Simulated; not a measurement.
# Molecular dynamics of BH₄NO

The input (input.yaml):

```yaml
crystal:
  periodic: [false, false, false]
  atoms:
    - { symbol: B, position_ang: [0.054266, -0.040065, 0.027311] }
    - { symbol: "N", position_ang: [-0.033465, -0.107489, 1.411714] }
    - { symbol: H, position_ang: [-0.965477, 0.029642, 1.87539] }
    - { symbol: H, position_ang: [0.624738, 0.52156, 1.936996] }
    - { symbol: H, position_ang: [1.195273, 0.394529, -0.466471] }
    - { symbol: O, position_ang: [-1.066188, -0.346465, -0.727039] }
    - { symbol: H, position_ang: [-1.827175, -0.55266, -0.16201] }
basis:
  gaussian: { orbitals: def2-SVP }
hamiltonian:
  xc: pbe0
md:
  timestep: 0.5
  n_steps: 100
  ensemble: nve
  temperature: 1500.0
  initial_velocities: maxwell_boltzmann
  seed: 922452
```

Run as:

```bash
$ dft run input.yaml --threads 1 --pin off --max-ram 2048MiB --backend cpu --events-out ev --progress --plain --runs-dir out
```

It goes on from the last frame of an earlier run, with new velocities.

Output, in part (one step line in 2, the closing report, with atoms numbered from 0):

```
md step     0: t =     0.00 fs  T =  1500.0 K  F+E_penalty+E_count = -4272.38891446 eV  E_kin = 0.969450 eV  conserved = -4271.41946446 eV  (22 SCF iters)
md step     2: t =     1.00 fs  T =  1439.4 K  F+E_penalty+E_count = -4272.34692369 eV  E_kin = 0.930281 eV  conserved = -4271.41664271 eV  (24 SCF iters)
md step     4: t =     2.00 fs  T =  1338.6 K  F+E_penalty+E_count = -4272.28091526 eV  E_kin = 0.865148 eV  conserved = -4271.41576687 eV  (24 SCF iters)
md step     6: t =     3.00 fs  T =  1294.9 K  F+E_penalty+E_count = -4272.25272423 eV  E_kin = 0.836879 eV  conserved = -4271.41584566 eV  (24 SCF iters)
md step     8: t =     4.00 fs  T =  1297.2 K  F+E_penalty+E_count = -4272.25531659 eV  E_kin = 0.838387 eV  conserved = -4271.41692960 eV  (24 SCF iters)
md step    10: t =     5.00 fs  T =  1234.1 K  F+E_penalty+E_count = -4272.21716389 eV  E_kin = 0.797608 eV  conserved = -4271.41955611 eV  (24 SCF iters)
md step    12: t =     6.00 fs  T =   928.7 K  F+E_penalty+E_count = -4272.01868492 eV  E_kin = 0.600221 eV  conserved = -4271.41846434 eV  (24 SCF iters)
md step    14: t =     7.00 fs  T =   570.7 K  F+E_penalty+E_count = -4271.78085767 eV  E_kin = 0.368868 eV  conserved = -4271.41198964 eV  (24 SCF iters)
md step    16: t =     8.00 fs  T =   606.8 K  F+E_penalty+E_count = -4271.80918734 eV  E_kin = 0.392191 eV  conserved = -4271.41699634 eV  (24 SCF iters)
md step    18: t =     9.00 fs  T =   695.6 K  F+E_penalty+E_count = -4271.86947742 eV  E_kin = 0.449591 eV  conserved = -4271.41988654 eV  (23 SCF iters)
md step    20: t =    10.00 fs  T =   535.1 K  F+E_penalty+E_count = -4271.76188666 eV  E_kin = 0.345840 eV  conserved = -4271.41604619 eV  (23 SCF iters)
md step    22: t =    11.00 fs  T =   381.3 K  F+E_penalty+E_count = -4271.65979794 eV  E_kin = 0.246442 eV  conserved = -4271.41335553 eV  (24 SCF iters)
md step    24: t =    12.00 fs  T =   477.2 K  F+E_penalty+E_count = -4271.72174318 eV  E_kin = 0.308428 eV  conserved = -4271.41331528 eV  (25 SCF iters)
md step    26: t =    13.00 fs  T =   832.1 K  F+E_penalty+E_count = -4271.95312176 eV  E_kin = 0.537787 eV  conserved = -4271.41533507 eV  (25 SCF iters)
md step    28: t =    14.00 fs  T =  1254.7 K  F+E_penalty+E_count = -4272.22963920 eV  E_kin = 0.810915 eV  conserved = -4271.41872406 eV  (24 SCF iters)
md step    30: t =    15.00 fs  T =  1447.9 K  F+E_penalty+E_count = -4272.35664253 eV  E_kin = 0.935803 eV  conserved = -4271.42083975 eV  (23 SCF iters)
md step    32: t =    16.00 fs  T =  1306.0 K  F+E_penalty+E_count = -4272.25961477 eV  E_kin = 0.844100 eV  conserved = -4271.41551524 eV  (23 SCF iters)
md step    34: t =    17.00 fs  T =  1271.8 K  F+E_penalty+E_count = -4272.23496745 eV  E_kin = 0.821964 eV  conserved = -4271.41300364 eV  (23 SCF iters)
md step    36: t =    18.00 fs  T =  1508.9 K  F+E_penalty+E_count = -4272.39494888 eV  E_kin = 0.975197 eV  conserved = -4271.41975172 eV  (24 SCF iters)
md step    38: t =    19.00 fs  T =  1528.7 K  F+E_penalty+E_count = -4272.40735676 eV  E_kin = 0.987978 eV  conserved = -4271.41937871 eV  (23 SCF iters)
md step    40: t =    20.00 fs  T =  1280.9 K  F+E_penalty+E_count = -4272.24374001 eV  E_kin = 0.827862 eV  conserved = -4271.41587812 eV  (23 SCF iters)
md step    42: t =    21.00 fs  T =  1048.2 K  F+E_penalty+E_count = -4272.09153793 eV  E_kin = 0.677427 eV  conserved = -4271.41411136 eV  (23 SCF iters)
md step    44: t =    22.00 fs  T =  1001.7 K  F+E_penalty+E_count = -4272.06167527 eV  E_kin = 0.647418 eV  conserved = -4271.41425724 eV  (24 SCF iters)
md step    46: t =    23.00 fs  T =  1128.2 K  F+E_penalty+E_count = -4272.14515673 eV  E_kin = 0.729136 eV  conserved = -4271.41602097 eV  (23 SCF iters)
md step    48: t =    24.00 fs  T =  1250.9 K  F+E_penalty+E_count = -4272.22794677 eV  E_kin = 0.808456 eV  conserved = -4271.41949103 eV  (24 SCF iters)
md step    50: t =    25.00 fs  T =  1104.0 K  F+E_penalty+E_count = -4272.13272161 eV  E_kin = 0.713489 eV  conserved = -4271.41923261 eV  (24 SCF iters)
md step    52: t =    26.00 fs  T =   828.1 K  F+E_penalty+E_count = -4271.94667382 eV  E_kin = 0.535229 eV  conserved = -4271.41144504 eV  (24 SCF iters)
md step    54: t =    27.00 fs  T =   965.9 K  F+E_penalty+E_count = -4272.04104399 eV  E_kin = 0.624247 eV  conserved = -4271.41679729 eV  (24 SCF iters)
md step    56: t =    28.00 fs  T =  1171.0 K  F+E_penalty+E_count = -4272.17754007 eV  E_kin = 0.756830 eV  conserved = -4271.42071040 eV  (24 SCF iters)
md step    58: t =    29.00 fs  T =  1069.5 K  F+E_penalty+E_count = -4272.10772102 eV  E_kin = 0.691237 eV  conserved = -4271.41648429 eV  (23 SCF iters)
md step    60: t =    30.00 fs  T =   939.5 K  F+E_penalty+E_count = -4272.02076723 eV  E_kin = 0.607173 eV  conserved = -4271.41359427 eV  (23 SCF iters)
md step    62: t =    31.00 fs  T =  1040.2 K  F+E_penalty+E_count = -4272.08618075 eV  E_kin = 0.672293 eV  conserved = -4271.41388766 eV  (23 SCF iters)
md step    64: t =    32.00 fs  T =  1352.7 K  F+E_penalty+E_count = -4272.29062122 eV  E_kin = 0.874241 eV  conserved = -4271.41638058 eV  (24 SCF iters)
md step    66: t =    33.00 fs  T =  1637.1 K  F+E_penalty+E_count = -4272.47850630 eV  E_kin = 1.058027 eV  conserved = -4271.42047932 eV  (24 SCF iters)
md step    68: t =    34.00 fs  T =  1550.2 K  F+E_penalty+E_count = -4272.42357379 eV  E_kin = 1.001916 eV  conserved = -4271.42165828 eV  (24 SCF iters)
md step    70: t =    35.00 fs  T =  1111.7 K  F+E_penalty+E_count = -4272.13181775 eV  E_kin = 0.718523 eV  conserved = -4271.41329486 eV  (23 SCF iters)
md step    72: t =    36.00 fs  T =   960.6 K  F+E_penalty+E_count = -4272.03536757 eV  E_kin = 0.620866 eV  conserved = -4271.41450183 eV  (24 SCF iters)
md step    74: t =    37.00 fs  T =  1042.4 K  F+E_penalty+E_count = -4272.09395945 eV  E_kin = 0.673704 eV  conserved = -4271.42025529 eV  (24 SCF iters)
md step    76: t =    38.00 fs  T =   882.0 K  F+E_penalty+E_count = -4271.98754252 eV  E_kin = 0.570036 eV  conserved = -4271.41750669 eV  (23 SCF iters)
md step    78: t =    39.00 fs  T =   605.8 K  F+E_penalty+E_count = -4271.80605535 eV  E_kin = 0.391514 eV  conserved = -4271.41454138 eV  (23 SCF iters)
md step    80: t =    40.00 fs  T =   469.8 K  F+E_penalty+E_count = -4271.71737926 eV  E_kin = 0.303644 eV  conserved = -4271.41373532 eV  (23 SCF iters)
md step    82: t =    41.00 fs  T =   565.0 K  F+E_penalty+E_count = -4271.77933371 eV  E_kin = 0.365178 eV  conserved = -4271.41415542 eV  (24 SCF iters)
md step    84: t =    42.00 fs  T =   852.9 K  F+E_penalty+E_count = -4271.96706497 eV  E_kin = 0.551226 eV  conserved = -4271.41583888 eV  (24 SCF iters)
md step    86: t =    43.00 fs  T =  1167.9 K  F+E_penalty+E_count = -4272.17393183 eV  E_kin = 0.754825 eV  conserved = -4271.41910659 eV  (23 SCF iters)
md step    88: t =    44.00 fs  T =  1263.7 K  F+E_penalty+E_count = -4272.23531523 eV  E_kin = 0.816731 eV  conserved = -4271.41858416 eV  (24 SCF iters)
md step    90: t =    45.00 fs  T =  1240.7 K  F+E_penalty+E_count = -4272.21543758 eV  E_kin = 0.801878 eV  conserved = -4271.41355988 eV  (24 SCF iters)
md step    92: t =    46.00 fs  T =  1414.8 K  F+E_penalty+E_count = -4272.33287289 eV  E_kin = 0.914388 eV  conserved = -4271.41848524 eV  (24 SCF iters)
md step    94: t =    47.00 fs  T =  1455.3 K  F+E_penalty+E_count = -4272.36088741 eV  E_kin = 0.940570 eV  conserved = -4271.42031704 eV  (24 SCF iters)
md step    96: t =    48.00 fs  T =  1164.7 K  F+E_penalty+E_count = -4272.16921027 eV  E_kin = 0.752729 eV  conserved = -4271.41648106 eV  (24 SCF iters)
md step    98: t =    49.00 fs  T =   825.2 K  F+E_penalty+E_count = -4271.94699989 eV  E_kin = 0.533313 eV  conserved = -4271.41368727 eV  (22 SCF iters)
md step   100: t =    50.00 fs  T =   696.8 K  F+E_penalty+E_count = -4271.86351911 eV  E_kin = 0.450364 eV  conserved = -4271.41315544 eV  (22 SCF iters)
Total energy: -4271.86354069 eV, -156.9880895473 hartree
Atom 0 at     0.040556    -0.002294     0.069044 Å, force    -0.225287    -0.694633    -2.176304 eV/Å
Atom 1 at     0.007446    -0.008395     1.478684 Å, force    -4.008463    -1.704566    -1.049999 eV/Å
Atom 2 at    -0.974320    -0.531118     1.698364 Å, force     3.569980     1.672986     0.599610 eV/Å
Atom 3 at     0.839453    -0.045299     2.055687 Å, force    -0.467644    -0.218609     0.255476 eV/Å
Atom 4 at     1.179102     0.222232    -0.537219 Å, force    -1.789985    -0.172629     0.631045 eV/Å
Atom 5 at    -1.094195    -0.376542    -0.786586 Å, force     2.147474     0.897483     1.403000 eV/Å
Atom 6 at    -1.993817    -0.557429    -0.465953 Å, force     0.773926     0.219968     0.337172 eV/Å
Dipole moment:    -0.234024    -0.175114     0.545526 e Å
```

The run went to its last step. The conserved energy stayed within 1.2 meV per atom of its start (net change 0.9 meV per atom), so the integration is sound. A run of 0.05 ps of so small a system gives no equilibrium averages.

The same pairs are bonded in the first frame and the last. Pairs count as bonded within 1.25 times the sum of covalent radii (0.12 Å more for H–H).

Last frame:

```xyz
7
Properties=species:S:1:pos:R:3
B 0.041 -0.002 0.069
N 0.007 -0.008 1.479
H -0.974 -0.531 1.698
H 0.840 -0.045 2.056
H 1.179 0.222 -0.537
O -1.094 -0.377 -0.787
H -1.994 -0.557 -0.466
```

The run took 2.2 min on 1 thread of Arm Neoverse V1, on a shared host, peak memory 0.1 GiB.
